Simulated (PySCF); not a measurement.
C₃H₅F.
SMILES with atom numbers: `[F:1][CH:2]1[CH2:3][CH2:4]1` (hydrogens: H5 on C2; H6, H7 on C3; H8, H9 on C4)

Cartesian coordinates in Å at the PBE0-D3(BJ)/def2-SVP level; atoms count from 1:
```xyz
9
C3H5F angstrom
F      1.628   -0.323    0.940
C      0.837   -0.049   -0.128
C     -0.523   -0.649   -0.156
C     -0.341    0.831    0.090
H      1.416    0.032   -1.053
H     -0.930   -0.989   -1.112
H     -0.797   -1.264    0.705
H     -0.619    1.544   -0.690
H     -0.495    1.184    1.113
```

Computed, not measured: EOM-IP-CCSD/aug-cc-pVDZ in PySCF, restricted Hartree–Fock reference, frozen core, non-relativistic, gas phase, PBE0-D3(BJ)/def2-SVP geometry.

Hartree–Fock orbital energies give these Koopmans values (eV): HOMO 11.62, HOMO-1 11.87, HOMO-2 14.25, HOMO-3 15.64, HOMO-4 16.72, HOMO-5 18.24, HOMO-6 18.74, HOMO-7 19.86.

Task: What vertical ionisation energies does EOM-IP-CCSD give?

Result: 
```
leading hole (HF orbital)  Koopmans (eV)  EOM-IP-CCSD (eV)  change (eV)  one-hole share
                     HOMO          11.62             10.64        -0.98            0.96
                   HOMO-1          11.87             11.09        -0.78            0.96
                   HOMO-2          14.25             13.38        -0.87            0.96
                   HOMO-3          15.64             14.11        -1.53            0.95
                   HOMO-4          16.72             15.06        -1.66            0.95
                   HOMO-5          18.24             15.69        -2.55            0.94
                   HOMO-6          18.74             17.08        -1.66            0.95
                   HOMO-7          19.86             18.06        -1.80            0.94
```

Task: Does the order of the lines follow the orbital energies?

Result: Yes, no two lines change places. The corrections run from -2.55 to -0.78 eV, with a mean of -1.48 eV over the 8 lines; no line lies above its Koopmans value. Koopmans values leave out both the relaxation of the orbitals and the change in correlation energy.

Task: At what kinetic energies would He I light (21.22 eV) eject these electrons?

Result: 10.58 eV (HOMO), 10.13 eV (HOMO-1), 7.84 eV (HOMO-2), 7.11 eV (HOMO-3), 6.16 eV (HOMO-4), 5.53 eV (HOMO-5), 4.14 eV (HOMO-6), 3.16 eV (HOMO-7).

One root was sought for each valence orbital with −ε under 21 eV, eight at most, so deeper holes and satellites are missing; no vibrational structure.

The PySCF run behind this (9 atoms in its input) took 2.1 min on one thread (processor not recorded).
